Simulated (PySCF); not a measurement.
PySCF input for nitrogen trifluoride cation (F3N), SMILES FN(F)F (connectivity only; charge and spin as stated), charge +1, multiplicity 2, PBE/def2-TZVPD. Geometry optimised at PBE-D3(BJ)/def2-TZVP. The multiplicity is an assumed one; other spin states were not compared.

```python
import numpy as np
from pyscf import gto, scf, dft, lo
from pyscf.data import radii
from pyscf.prop.polarizability import uks as pol

mol = gto.M(
    atom='''
    F     1.08798154    0.62814644   -0.07063020
    N    -0.00000000    0.00000000    0.27243077
    F    -1.08798154    0.62814644   -0.07063020
    F     0.00000000   -1.25629287   -0.07063020
    ''',
    basis='def2-TZVPD',
    charge=1,
    spin=1,
    max_memory=1600,
    verbose=4,
)
mf = dft.UKS(mol, xc='pbe').density_fit(auxbasis='def2-universal-jkfit')
mf.grids.level = 3
mf.conv_tol = 1e-10
mf.max_cycle = 100
mf.kernel()
fine, coarse = mf.grids, dft.Grids(mol).set(level=1).build(with_non0tab=True)
for _ in range(3):  # follow internal instabilities
    mf.grids = coarse
    mo, _, stable, _ = mf.stability(return_status=True, nroots=4)
    mf.grids = fine
    if stable:
        break
    mf.kernel(mf.make_rdm1(mo, mf.mo_occ))
mf.analyze()

# [left out here: the lines that compute and print the populations, bond orders and multipoles]
```

Output:

```
PySCF version 2.14.0

[INPUT] verbose = 4
[INPUT] num. atoms = 4
[INPUT] num. electrons = 33
[INPUT] charge = 1
[INPUT] spin (= nelec alpha-beta = 2S) = 1
[INPUT] symmetry False subgroup None
[INPUT] Mole.unit = angstrom
[INPUT] Symbol           X                Y                Z      unit          X                Y                Z       unit  Magmom
[INPUT]  1 F      1.087981540000   0.628146440000  -0.070630200000 AA    2.055987139183   1.187024737721  -0.133471734123 Bohr   0.0
[INPUT]  2 N      0.000000000000   0.000000000000   0.272430770000 AA    0.000000000000   0.000000000000   0.514819543204 Bohr   0.0
[INPUT]  3 F     -1.087981540000   0.628146440000  -0.070630200000 AA   -2.055987139183   1.187024737721  -0.133471734123 Bohr   0.0
[INPUT]  4 F      0.000000000000  -1.256292870000  -0.070630200000 AA    0.000000000000  -2.374049456544  -0.133471734123 Bohr   0.0

nuclear repulsion = 135.894565134958
number of shells = 55
number of NR pGTOs = 217
number of NR cGTOs = 157
basis = def2-TZVPD
ecp = {}


[settings echo left out]
init E= -354.635058209468
  alpha nocc = 17  HOMO = -0.213668656373095  LUMO = -8.24127004968034e-05
  beta  nocc = 16  HOMO = -0.410698576901086  LUMO = -0.213668656373098

WARN: HOMO -0.213668656373095 >= LUMO -0.213668656373098

cycle= 1 E= -353.208315928267  delta_E= 1.43  |g|= 0.861  |ddm|= 1.21
  alpha nocc = 17  HOMO = -0.729965851876298  LUMO = -0.521381458509538
  beta  nocc = 16  HOMO = -0.727709359497499  LUMO = -0.696190210621655
  HOMO = -0.727709359497  LUMO = -0.696190210622  gap/eV = 0.85768
cycle= 2 E= -351.762285419127  delta_E= 1.45  |g|= 2.38  |ddm|= 1.31
  alpha nocc = 17  HOMO = -0.668788488707936  LUMO = -0.427001634717445
  beta  nocc = 16  HOMO = -0.756872565653333  LUMO = -0.607436375377457
  HOMO = -0.668788488708  LUMO = -0.607436375377  gap/eV = 1.66948
cycle= 3 E= -353.480590648223  delta_E= -1.72  |g|= 0.149  |ddm|= 0.876
  alpha nocc = 17  HOMO = -0.621627613141886  LUMO = -0.361580248922255
[...]
spin_pop of  1 N 4f-2     -0.00000
spin_pop of  1 N 4f-1     -0.00009
spin_pop of  1 N 4f+0     -0.00007
spin_pop of  1 N 4f+1     -0.00009
spin_pop of  1 N 4f+2     -0.00000
spin_pop of  1 N 4f+3     -0.00000
spin_pop of  2 F 1s       -0.00000
spin_pop of  2 F 2s        0.00158
spin_pop of  2 F 3s        0.00025
spin_pop of  2 F 4s        0.00012
spin_pop of  2 F 5s        0.00007
spin_pop of  2 F 6s        0.00002
spin_pop of  2 F 2px      -0.00225
spin_pop of  2 F 2py      -0.00161
spin_pop of  2 F 2pz       0.14577
spin_pop of  2 F 3px       0.00029
spin_pop of  2 F 3py       0.00019
spin_pop of  2 F 3pz       0.00074
spin_pop of  2 F 4px       0.00003
spin_pop of  2 F 4py       0.00000
spin_pop of  2 F 4pz       0.00003
spin_pop of  2 F 5px      -0.00000
spin_pop of  2 F 5py      -0.00000
spin_pop of  2 F 5pz       0.00010
spin_pop of  2 F 3dxy     -0.00001
spin_pop of  2 F 3dyz     -0.00004
spin_pop of  2 F 3dz^2     0.00003
spin_pop of  2 F 3dxz     -0.00013
spin_pop of  2 F 3dx2-y2   -0.00001
spin_pop of  2 F 4dxy      0.00000
spin_pop of  2 F 4dyz      0.00001
spin_pop of  2 F 4dz^2     0.00002
spin_pop of  2 F 4dxz      0.00004
spin_pop of  2 F 4dx2-y2    0.00001
spin_pop of  2 F 5dxy      0.00001
spin_pop of  2 F 5dyz      0.00002
spin_pop of  2 F 5dz^2     0.00001
spin_pop of  2 F 5dxz      0.00005
spin_pop of  2 F 5dx2-y2    0.00001
spin_pop of  2 F 4f-3      0.00000
spin_pop of  2 F 4f-2      0.00000
spin_pop of  2 F 4f-1     -0.00000
spin_pop of  2 F 4f+0     -0.00001
spin_pop of  2 F 4f+1     -0.00000
spin_pop of  2 F 4f+2      0.00000
spin_pop of  2 F 4f+3     -0.00000
spin_pop of  3 F 1s       -0.00000
spin_pop of  3 F 2s        0.00158
spin_pop of  3 F 3s        0.00025
spin_pop of  3 F 4s        0.00012
spin_pop of  3 F 5s        0.00007
spin_pop of  3 F 6s        0.00002
spin_pop of  3 F 2px      -0.00129
spin_pop of  3 F 2py      -0.00257
spin_pop of  3 F 2pz       0.14577
spin_pop of  3 F 3px       0.00013
spin_pop of  3 F 3py       0.00035
spin_pop of  3 F 3pz       0.00074
spin_pop of  3 F 4px      -0.00001
spin_pop of  3 F 4py       0.00005
spin_pop of  3 F 4pz       0.00003
spin_pop of  3 F 5px       0.00000
spin_pop of  3 F 5py      -0.00001
spin_pop of  3 F 5pz       0.00010
spin_pop of  3 F 3dxy     -0.00002
spin_pop of  3 F 3dyz     -0.00017
spin_pop of  3 F 3dz^2     0.00003
spin_pop of  3 F 3dxz      0.00000
spin_pop of  3 F 3dx2-y2   -0.00001
spin_pop of  3 F 4dxy      0.00001
spin_pop of  3 F 4dyz      0.00005
spin_pop of  3 F 4dz^2     0.00002
spin_pop of  3 F 4dxz     -0.00001
spin_pop of  3 F 4dx2-y2    0.00000
spin_pop of  3 F 5dxy      0.00001
spin_pop of  3 F 5dyz      0.00007
spin_pop of  3 F 5dz^2     0.00001
spin_pop of  3 F 5dxz     -0.00000
spin_pop of  3 F 5dx2-y2    0.00001
spin_pop of  3 F 4f-3      0.00000
spin_pop of  3 F 4f-2      0.00000
spin_pop of  3 F 4f-1     -0.00000
spin_pop of  3 F 4f+0     -0.00001
spin_pop of  3 F 4f+1     -0.00000
spin_pop of  3 F 4f+2      0.00000
spin_pop of  3 F 4f+3     -0.00000
 ** Mulliken Spin Density (per atom)  **
spin density of  0 F =      0.14533
spin density of  1 N =      0.56401
spin density of  2 F =      0.14533
spin density of  3 F =      0.14533
 ** Mulliken pop alpha/beta on meta-lowdin orthogonal AOs **
 ** Mulliken pop       alpha | beta **
pop of  0 F 1s        0.99997 | 0.99998
pop of  0 F 2s        0.94213 | 0.94054
pop of  0 F 3s        0.00246 | 0.00220
pop of  0 F 4s        0.00040 | 0.00028
pop of  0 F 5s        0.00039 | 0.00032
pop of  0 F 6s        0.00031 | 0.00029
pop of  0 F 2px       0.73346 | 0.73571
pop of  0 F 2py       0.88142 | 0.88303
pop of  0 F 2pz       0.96324 | 0.81748
pop of  0 F 3px       0.00284 | 0.00254
pop of  0 F 3py       0.00246 | 0.00228
pop of  0 F 3pz       0.00255 | 0.00182
pop of  0 F 4px       0.00025 | 0.00022
pop of  0 F 4py       0.00024 | 0.00023
pop of  0 F 4pz       0.00031 | 0.00027
pop of  0 F 5px       0.00018 | 0.00019
pop of  0 F 5py       0.00023 | 0.00023
pop of  0 F 5pz       0.00023 | 0.00014
pop of  0 F 3dxy      0.00197 | 0.00197
pop of  0 F 3dyz      0.00044 | 0.00048
pop of  0 F 3dz^2     0.00083 | 0.00080
pop of  0 F 3dxz      0.00111 | 0.00124
pop of  0 F 3dx2-y2    0.00156 | 0.00157
pop of  0 F 4dxy      0.00047 | 0.00047
pop of  0 F 4dyz      0.00012 | 0.00011
pop of  0 F 4dz^2     0.00026 | 0.00024
pop of  0 F 4dxz      0.00027 | 0.00023
pop of  0 F 4dx2-y2    0.00048 | 0.00048
pop of  0 F 5dxy      0.00016 | 0.00016
pop of  0 F 5dyz      0.00008 | 0.00006
pop of  0 F 5dz^2     0.00009 | 0.00008
pop of  0 F 5dxz      0.00016 | 0.00011
pop of  0 F 5dx2-y2    0.00026 | 0.00025
pop of  0 F 4f-3      0.00010 | 0.00010
pop of  0 F 4f-2      0.00005 | 0.00005
pop of  0 F 4f-1      0.00001 | 0.00002
pop of  0 F 4f+0      0.00003 | 0.00003
pop of  0 F 4f+1      0.00004 | 0.00004
pop of  0 F 4f+2      0.00002 | 0.00002
pop of  0 F 4f+3      0.00005 | 0.00005
pop of  1 N 1s        0.99995 | 0.99995
pop of  1 N 2s        0.69112 | 0.54429
pop of  1 N 3s        0.00797 | 0.00627
pop of  1 N 4s        0.00007 | 0.00005
pop of  1 N 5s        0.00036 | 0.00030
pop of  1 N 6s        0.00017 | 0.00016
pop of  1 N 2px       0.41905 | 0.41521
pop of  1 N 2py       0.41905 | 0.41521
pop of  1 N 2pz       0.80505 | 0.39847
pop of  1 N 3px       0.00505 | 0.00489
pop of  1 N 3py       0.00505 | 0.00489
pop of  1 N 3pz       0.00378 | 0.00248
pop of  1 N 4px       0.00052 | 0.00050
pop of  1 N 4py       0.00052 | 0.00050
pop of  1 N 4pz       0.00047 | 0.00047
pop of  1 N 3dxy      0.00248 | 0.00257
pop of  1 N 3dyz      0.00227 | 0.00258
pop of  1 N 3dz^2     0.00220 | 0.00208
pop of  1 N 3dxz      0.00227 | 0.00258
pop of  1 N 3dx2-y2    0.00248 | 0.00257
pop of  1 N 4dxy      0.00023 | 0.00021
pop of  1 N 4dyz      0.00011 | 0.00006
pop of  1 N 4dz^2     0.00008 | 0.00002
pop of  1 N 4dxz      0.00011 | 0.00006
pop of  1 N 4dx2-y2    0.00023 | 0.00021
pop of  1 N 5dxy      0.00075 | 0.00074
pop of  1 N 5dyz      0.00061 | 0.00052
pop of  1 N 5dz^2     0.00021 | 0.00024
pop of  1 N 5dxz      0.00061 | 0.00052
pop of  1 N 5dx2-y2    0.00075 | 0.00074
pop of  1 N 4f-3      0.00049 | 0.00043
pop of  1 N 4f-2      0.00007 | 0.00008
pop of  1 N 4f-1      0.00018 | 0.00027
pop of  1 N 4f+0      0.00030 | 0.00037
pop of  1 N 4f+1      0.00018 | 0.00027
pop of  1 N 4f+2      0.00007 | 0.00008
pop of  1 N 4f+3      0.00028 | 0.00028
pop of  2 F 1s        0.99997 | 0.99998
pop of  2 F 2s        0.94213 | 0.94054
pop of  2 F 3s        0.00246 | 0.00220
pop of  2 F 4s        0.00040 | 0.00028
pop of  2 F 5s        0.00039 | 0.00032
pop of  2 F 6s        0.00031 | 0.00029
pop of  2 F 2px       0.73346 | 0.73571
pop of  2 F 2py       0.88142 | 0.88303
pop of  2 F 2pz       0.96324 | 0.81748
pop of  2 F 3px       0.00284 | 0.00254
pop of  2 F 3py       0.00246 | 0.00228
pop of  2 F 3pz       0.00255 | 0.00182
pop of  2 F 4px       0.00025 | 0.00022
pop of  2 F 4py       0.00024 | 0.00023
pop of  2 F 4pz       0.00031 | 0.00027
pop of  2 F 5px       0.00018 | 0.00019
pop of  2 F 5py       0.00023 | 0.00023
pop of  2 F 5pz       0.00023 | 0.00014
pop of  2 F 3dxy      0.00197 | 0.00197
pop of  2 F 3dyz      0.00044 | 0.00048
pop of  2 F 3dz^2     0.00083 | 0.00080
pop of  2 F 3dxz      0.00111 | 0.00124
pop of  2 F 3dx2-y2    0.00156 | 0.00157
pop of  2 F 4dxy      0.00047 | 0.00047
pop of  2 F 4dyz      0.00012 | 0.00011
pop of  2 F 4dz^2     0.00026 | 0.00024
pop of  2 F 4dxz      0.00027 | 0.00023
pop of  2 F 4dx2-y2    0.00048 | 0.00048
pop of  2 F 5dxy      0.00016 | 0.00016
pop of  2 F 5dyz      0.00008 | 0.00006
pop of  2 F 5dz^2     0.00009 | 0.00008
pop of  2 F 5dxz      0.00016 | 0.00011
pop of  2 F 5dx2-y2    0.00026 | 0.00025
pop of  2 F 4f-3      0.00010 | 0.00010
pop of  2 F 4f-2      0.00005 | 0.00005
pop of  2 F 4f-1      0.00001 | 0.00002
pop of  2 F 4f+0      0.00003 | 0.00003
pop of  2 F 4f+1      0.00004 | 0.00004
pop of  2 F 4f+2      0.00002 | 0.00002
pop of  2 F 4f+3      0.00005 | 0.00005
pop of  3 F 1s        0.99997 | 0.99998
pop of  3 F 2s        0.94213 | 0.94054
pop of  3 F 3s        0.00246 | 0.00220
pop of  3 F 4s        0.00040 | 0.00028
pop of  3 F 5s        0.00039 | 0.00032
pop of  3 F 6s        0.00031 | 0.00029
pop of  3 F 2px       0.95539 | 0.95668
pop of  3 F 2py       0.65948 | 0.66205
pop of  3 F 2pz       0.96324 | 0.81748
pop of  3 F 3px       0.00228 | 0.00214
pop of  3 F 3py       0.00302 | 0.00267
pop of  3 F 3pz       0.00255 | 0.00182
pop of  3 F 4px       0.00023 | 0.00024
pop of  3 F 4py       0.00025 | 0.00021
pop of  3 F 4pz       0.00031 | 0.00027
pop of  3 F 5px       0.00025 | 0.00025
pop of  3 F 5py       0.00016 | 0.00017
pop of  3 F 5pz       0.00023 | 0.00014
pop of  3 F 3dxy      0.00136 | 0.00137
pop of  3 F 3dyz      0.00145 | 0.00162
pop of  3 F 3dz^2     0.00083 | 0.00080
pop of  3 F 3dxz      0.00010 | 0.00010
pop of  3 F 3dx2-y2    0.00217 | 0.00218
pop of  3 F 4dxy      0.00049 | 0.00048
pop of  3 F 4dyz      0.00035 | 0.00029
pop of  3 F 4dz^2     0.00026 | 0.00024
pop of  3 F 4dxz      0.00005 | 0.00005
pop of  3 F 4dx2-y2    0.00046 | 0.00046
pop of  3 F 5dxy      0.00030 | 0.00030
pop of  3 F 5dyz      0.00020 | 0.00013
pop of  3 F 5dz^2     0.00009 | 0.00008
pop of  3 F 5dxz      0.00004 | 0.00004
pop of  3 F 5dx2-y2    0.00012 | 0.00011
pop of  3 F 4f-3      0.00010 | 0.00010
pop of  3 F 4f-2      0.00001 | 0.00001
pop of  3 F 4f-1      0.00005 | 0.00006
pop of  3 F 4f+0      0.00003 | 0.00003
pop of  3 F 4f+1      0.00000 | 0.00000
pop of  3 F 4f+2      0.00006 | 0.00006
pop of  3 F 4f+3      0.00005 | 0.00005
In total            17.00000 | 16.00000
 [note: PySCF takes these on meta-Lowdin orbitals]
 ** Mulliken atomic charges   ( Nelec_alpha | Nelec_beta ) **
charge of  0F =      0.06209  (     4.54162      4.39629 )
charge of  1N =      0.81372  (     3.37514      2.81114 )
charge of  2F =      0.06209  (     4.54162      4.39629 )
charge of  3F =      0.06209  (     4.54162      4.39629 )

WARN: System has nonzero charge 1; the dipole moment is origin-dependent.
Location of origin: [0. 0. 0.]

Dipole moment(X, Y, Z, Debye): -0.00000, -0.00001,  0.32815
Mulliken charges [0.1188 0.6436 0.1188 0.1188] spin [0.1423 0.5731 0.1423 0.1423]
lowdin charges [0.3328 0.0017 0.3328 0.3328] spin [0.1703 0.489  0.1703 0.1703]
meta_lowdin charges [0.0621 0.8137 0.0621 0.0621] spin [0.1453 0.564  0.1453 0.1453]
bond order F1-N2: Mayer 1.123, Wiberg (Lowdin) 2.087
bond order F1-F3: Mayer 0.103, Wiberg (Lowdin) 0.397
bond order N2-F3: Mayer 1.123, Wiberg (Lowdin) 2.087
bond order F1-F4: Mayer 0.103, Wiberg (Lowdin) 0.397
bond order N2-F4: Mayer 1.123, Wiberg (Lowdin) 2.087
bond order F3-F4: Mayer 0.103, Wiberg (Lowdin) 0.397
dipole / D [-0.     -0.      0.3281] traceless quadrupole (Buckingham) / D A [[ 1.1064  0.      0.    ]
 [ 0.      1.1063  0.    ]
 [ 0.      0.     -2.2127]]
ESP charges [0.1995 0.4007 0.1995 0.2004]
Isotropic polarizability 16.2644024537
Polarizability anisotropy 7.9073002063
```

Self-consistency was reached.

Cost: about 80 core-seconds (a rough figure).
